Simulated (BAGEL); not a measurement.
**C3H4N+ (SMILES C[c+]1cn1): HF/6-31G(d) (density fitting with qzvpp-jkfit, spherical functions)**

What is the vertical ionisation energy of C3H4N+ at HF/6-31G* (density fitting with qzvpp-jkfit, spherical functions)? 

The results are computed with BAGEL 1.2.2.

1 further run of the same task is left out (it didn't finish).

## 1. The system as given

C3H4N+ has 8 atoms, charge +1, and is taken as a singlet. As SMILES, `C[c+]1cn1`. The shape is that of a GFN2-xTB optimisation.

Bond lengths: C1–C2 1.407 Å, C2–C3 1.382 Å, C2–N4 1.359 Å, C3–N4 1.311 Å, C1–H5 1.100 Å, C1–H6 1.089 Å, C1–H7 1.101 Å, C3–H8 1.071 Å. Some angles: C1–C2–C3 156.5°, C1–C2–N4 146.4°, C3–C2–N4 57.2°, C2–C3–N4 60.5°, C2–N4–C3 62.3°, C2–C1–H5 109.5°, C2–C1–H6 113.8°, C2–C1–H7 108.8°, C2–C3–H8 155.5°, N4–C3–H8 144.0°.

## 2. The energy at HF/6-31G(d) (density fitting with qzvpp-jkfit, spherical functions)

File input.json:

```json
{ "bagel": [

{
  "title": "molecule",
  "basis": "6-31gs.json",
  "df_basis": "qzvpp-jkfit",
  "angstrom": true,
  "geometry": [
    { "atom": "C", "xyz": [      -0.029300,       1.083700,      -0.249950 ] },
    { "atom": "C", "xyz": [      -0.053410,      -0.312140,      -0.071340 ] },
    { "atom": "C", "xyz": [       0.132190,      -1.506960,       0.597180 ] },
    { "atom": "N", "xyz": [      -0.361320,      -1.517410,      -0.617630 ] },
    { "atom": "H", "xyz": [      -1.021060,       1.429270,      -0.578080 ] },
    { "atom": "H", "xyz": [       0.314900,       1.633020,       0.625600 ] },
    { "atom": "H", "xyz": [       0.595890,       1.319560,      -1.125450 ] },
    { "atom": "H", "xyz": [       0.422120,      -2.129050,       1.419670 ] }
  ]
},

{
  "title": "hf",
  "charge": 1
},

{
  "title": "print",
  "file": "orbitals.molden",
  "orbitals": true
}

]}
```

The basis set 6-31G* is read from a file made from the Basis Set Exchange's data (not shown).

Started as:

```console
$ BAGEL_NUM_THREADS=1 BAGEL input.json > input.out
```

The log of the run:

```text
* using 1 threads per process

  ===============================================================
  ===============================================================

  *** Geometry ***

  { "atom" : "C", "xyz" : [     -0.055369,      2.047896,     -0.472337 ] },
  { "atom" : "C", "xyz" : [     -0.100930,     -0.589859,     -0.134813 ] },
  { "atom" : "C", "xyz" : [      0.249803,     -2.847742,      1.128507 ] },
  { "atom" : "N", "xyz" : [     -0.682796,     -2.867489,     -1.167152 ] },
  { "atom" : "H", "xyz" : [     -1.929524,      2.700929,     -1.092413 ] },
  { "atom" : "H", "xyz" : [      0.595075,      3.085961,      1.182213 ] },
  { "atom" : "H", "xyz" : [      1.126069,      2.493607,     -2.126792 ] },
  { "atom" : "H", "xyz" : [      0.797691,     -4.023321,      2.682787 ] },

  Number of auxiliary basis functions:      374

  Since a DF basis is specified, we compute 2- and 3-index integrals:
    o Being stored without compression. Storage requirement is 0.012 GB

  Number of basis functions:       64
  Number of electrons      :       29

    * METHOD: MOLECULE                             0.10

  *** RHF ***

  === Nuclear Repulsion ===
   103.7855755167

      * DIIS with orbital gradients will be used.

  === RHF iteration (6-31gs.json) ===
      0       -169.91569183          0.01898904           0.02
      1       -169.99863417          0.01136076           0.02
      2       -170.02902453          0.00242822           0.02
      3       -170.03121663          0.00045175           0.02
      4       -170.03131849          0.00018597           0.02
      5       -170.03134600          0.00007349           0.02
      6       -170.03135063          0.00002680           0.02
      7       -170.03135098          0.00001015           0.02
      8       -170.03135105          0.00000220           0.02
      9       -170.03135106          0.00000076           0.02
     10       -170.03135106          0.00000034           0.02
     11       -170.03135106          0.00000008           0.02
     12       -170.03135106          0.00000003           0.02
     13       -170.03135106          0.00000002           0.02
     14       -170.03135106          0.00000001           0.02
    * SCF iteration converged.

    * Permanent dipole moment:
           (   -0.376563,    -0.129467,    -0.875724) a.u.

    * METHOD: HF                                   0.34

    * METHOD: PRINT                                0.01

  ===============================================================
```

Run time: 0.6 s. Hardware: 1 thread of Arm Neoverse V2, shared host; peak memory 0.082 GiB.

## 3. Doublet [C3H4N]2+ at the same level

File calc.json:

```json
{ "bagel": [

{
  "title": "molecule",
  "basis": "6-31gs.json",
  "df_basis": "qzvpp-jkfit",
  "angstrom": true,
  "geometry": [
    { "atom": "C", "xyz": [   -0.029300,    1.083700,   -0.249950 ] },
    { "atom": "C", "xyz": [   -0.053410,   -0.312140,   -0.071340 ] },
    { "atom": "C", "xyz": [    0.132190,   -1.506960,    0.597180 ] },
    { "atom": "N", "xyz": [   -0.361320,   -1.517410,   -0.617630 ] },
    { "atom": "H", "xyz": [   -1.021060,    1.429270,   -0.578080 ] },
    { "atom": "H", "xyz": [    0.314900,    1.633020,    0.625600 ] },
    { "atom": "H", "xyz": [    0.595890,    1.319560,   -1.125450 ] },
    { "atom": "H", "xyz": [    0.422120,   -2.129050,    1.419670 ] }
  ]
},
{ "title": "uhf", "charge": 2, "nopen": 1 },
{ "title": "print", "file": "orbitals.molden", "orbitals": true }

]}
```

The basis set 6-31G* is read from a file made from the Basis Set Exchange's data (not shown).

Started as:

```console
$ BAGEL_NUM_THREADS=1 BAGEL calc.json > calc.out
```

The log of the run:

```text
* using 1 threads per process

  ===============================================================
  ===============================================================

  *** Geometry ***

  { "atom" : "C", "xyz" : [     -0.055369,      2.047896,     -0.472337 ] },
  { "atom" : "C", "xyz" : [     -0.100930,     -0.589859,     -0.134813 ] },
  { "atom" : "C", "xyz" : [      0.249803,     -2.847742,      1.128507 ] },
  { "atom" : "N", "xyz" : [     -0.682796,     -2.867489,     -1.167152 ] },
  { "atom" : "H", "xyz" : [     -1.929524,      2.700929,     -1.092413 ] },
  { "atom" : "H", "xyz" : [      0.595075,      3.085961,      1.182213 ] },
  { "atom" : "H", "xyz" : [      1.126069,      2.493607,     -2.126792 ] },
  { "atom" : "H", "xyz" : [      0.797691,     -4.023321,      2.682787 ] },

  Number of auxiliary basis functions:      374

  Since a DF basis is specified, we compute 2- and 3-index integrals:
    o Being stored without compression. Storage requirement is 0.012 GB

  Number of basis functions:       64
  Number of electrons      :       29

    * METHOD: MOLECULE                             0.10

  *** Open-shell HF ***

  === Nuclear Repulsion ===
   103.7855755167

      * DIIS with orbital gradients will be used.

  === UHF iteration (6-31gs.json) ===
      0       -169.22154287          0.04288420           0.03
      1       -169.32815039          0.02797069           0.03
      2       -169.34678753          0.02257876           0.03
      3       -169.37753526          0.00284113           0.03
      4       -169.37942474          0.00164968           0.03
      5       -169.38085857          0.00128380           0.03
      6       -169.38249178          0.00067713           0.03
      7       -169.38303788          0.00036857           0.03
      8       -169.38328596          0.00018492           0.03
      9       -169.38342841          0.00008148           0.03
     10       -169.38350211          0.00005685           0.03
     11       -169.38355326          0.00004161           0.03
     12       -169.38360888          0.00003215           0.03
     13       -169.38364423          0.00002417           0.03
     14       -169.38366858          0.00002061           0.03
     15       -169.38367933          0.00001628           0.03
     16       -169.38368338          0.00001216           0.03
     17       -169.38368510          0.00001027           0.03
     18       -169.38368644          0.00000558           0.03
     19       -169.38368652          0.00000362           0.03
     20       -169.38368652          0.00000266           0.03
     21       -169.38368650          0.00000195           0.03
     22       -169.38368648          0.00000141           0.03
     23       -169.38368647          0.00000111           0.03
     24       -169.38368648          0.00000100           0.03
     25       -169.38368650          0.00000095           0.03
     26       -169.38368651          0.00000091           0.03
     27       -169.38368654          0.00000069           0.03
     28       -169.38368654          0.00000050           0.03
     29       -169.38368654          0.00000035           0.03
     30       -169.38368654          0.00000023           0.03
     31       -169.38368654          0.00000018           0.03
     32       -169.38368654          0.00000013           0.03
     33       -169.38368654          0.00000011           0.03
     34       -169.38368654          0.00000011           0.03
     35       -169.38368654          0.00000011           0.03
     36       -169.38368654          0.00000011           0.03
     37       -169.38368654          0.00000009           0.03
     38       -169.38368654          0.00000006           0.03
     39       -169.38368654          0.00000003           0.03
     40       -169.38368654          0.00000002           0.03
     41       -169.38368654          0.00000001           0.03
     42       -169.38368654          0.00000001           0.03
    * SCF iteration converged.

    * S^2 (UHF) is 0.7992

    * Permanent dipole moment:
           (   -0.247335,     0.639589,    -0.687905) a.u.

    * METHOD: UHF                                  1.52

    * METHOD: PRINT                                0.01

  ===============================================================
```

It took 1.8 s on 1 thread of Arm Neoverse V2, shared host; peak memory 0.082 GiB.

## 4. Summary of results

At HF/6-31G* (density fitting with qzvpp-jkfit, spherical functions):

| quantity | value |
| --- | --- |
| singlet C3H4N+: total energy | -170.03135 Eh |
| singlet C3H4N+: HOMO energy | -19.20 eV |
| singlet C3H4N+: LUMO energy | -3.63 eV |
| singlet C3H4N+: HOMO–LUMO gap | 15.57 eV |
| doublet [C3H4N]2+: total energy | -169.38369 Eh |
| doublet [C3H4N]2+: ⟨S²⟩ | 0.799 |
| vertical ionisation energy (to the doublet dication) | 17.624 eV |

**Reading.** The vertical ionisation energy comes to 17.62 eV (1700 kJ/mol). The negative HOMO energy of the first species, 19.20 eV, lies 1.58 eV above that difference.
